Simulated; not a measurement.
We consider chalcopyrite CdSnP2, described by PBE-D3(BJ) (plane waves, PAW).

Numerical settings: plane-wave cutoff 520 eV, 8×8×8 k mesh, Fermi–Dirac smearing 0.01 eV, scalar-relativistic PAW data made under PBE.

Computed points:

```json
[
 {"V (Å³/atom)": "24.214", "E − E_lowest (meV/atom)": "8.50", "P (GPa)": "2.826"},
 {"V (Å³/atom)": "24.719", "E − E_lowest (meV/atom)": "2.01", "P (GPa)": "1.323"},
 {"V (Å³/atom)": "25.223", "E − E_lowest (meV/atom)": "0.00", "P (GPa)": "-0.018"},
 {"V (Å³/atom)": "25.728", "E − E_lowest (meV/atom)": "1.98", "P (GPa)": "-1.214"},
 {"V (Å³/atom)": "26.232", "E − E_lowest (meV/atom)": "7.51", "P (GPa)": "-2.282"}
]
```

Question: Estimate the bulk modulus from the pressures at 24.719 and 25.728 Å³/atom, and compare it with a fit to all energies.

Answer: B = −V dP/dV. Between V = 24.719 and 25.728 Å³/atom, dP/dV = (-1.214 − (1.323))/(25.728 − 24.719) = -2.51 GPa per Å³/atom; at the midpoint 25.224 Å³/atom this gives B ≈ 63.4 GPa. The third-order Birch–Murnaghan fit gives V0 = 25.216 Å³/atom, B0 = 63.4 GPa, B′ = 4.7, which lies within 1 % of that estimate.

Shape and atoms are relaxed at each volume.

Note: the relaxation could not lower the start's symmetry, so the cell can be a saddle point above a distorted one; the bulk modulus comes from volumes at which shape and atoms were relaxed.

Spin–orbit coupling is not included.

The computed numbers hold no vibrational or temperature effects.

Cost on a shared machine: roughly 26 core-minutes.

The program is a quantum-chemistry and plane-wave code.
